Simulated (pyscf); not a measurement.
F–CH(F)–O–SiH₂–O–SiH₃ → O=C(F)–F + H₃Si–O–SiH₃, gas phase, singlet surface. Single points on ωB97X-D3(BJ)/def2-SVP structures (PySCF, gas phase). ΔG in kcal/mol from ωB97M-D3(BJ)/def2-TZVP energies (ideal gas, 1 atm, RRHO with modes under 100 cm⁻¹ raised to 100, one conformer, R ln 2 for chiral ones without a mode under 150 cm⁻¹).

```csv
T (K),ΔG
298,+24.5
600,?
900,-1.1
1200,-13.3
```

### Question
Fit a line to the three values, predict ΔG at 600 K, and estimate where the reaction turns favourable at 1 atm of each gas.

### Answer
Least squares gives ΔG = +36.9 − 42.0 × T/1000 K, so ΔS is about +176 J/(mol K) and ΔH about +36.9 kcal/mol over this range (ΔH at 298 K: +37.4). At 600 K the line gives +11.7; the computed value is +11.5. ΔG = 0 falls near 880 K; 1 kcal/mol in the energy moves that by 24 K. This is thermodynamics alone and says nothing of the barrier.
